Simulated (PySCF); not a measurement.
Stepwise substitution at one centre (B Cl-CH3). All species are isolated molecules in the gas phase. Strings in code marks are SMILES.

The S1–T1 gap (TDA) from two functionals at the same geometries (PBE0-D4/def2-TZVP), both in PySCF: PBE-D3(BJ)/def2-TZVP and PBE0-D4/def2-TZVP. Excitations are Tamm–Dancoff values on a coarser integration grid. The basis has no diffuse functions, so Rydberg states are missing or too high.

```csv
species,PBE-D3(BJ)/def2-TZVP (eV),PBE0-D4/def2-TZVP (eV)
0 of 3 Cl replaced by CH3 (`ClB(Cl)Cl`),0.19,0.20
1 of 3 Cl replaced by CH3 (`CB(Cl)Cl`),0.19,0.27
2 of 3 Cl replaced by CH3 (`CB(C)Cl`),0.32,0.38
3 of 3 Cl replaced by CH3 (`B(C)(C)C`),0.55,0.62
```

Over these rows, drawn at random from the members with no instability flagged (it was tested for open shells, ions and some series alone), PBE minus PBE0-D4: mean -0.06 eV, from -0.08 eV to -0.01 eV.
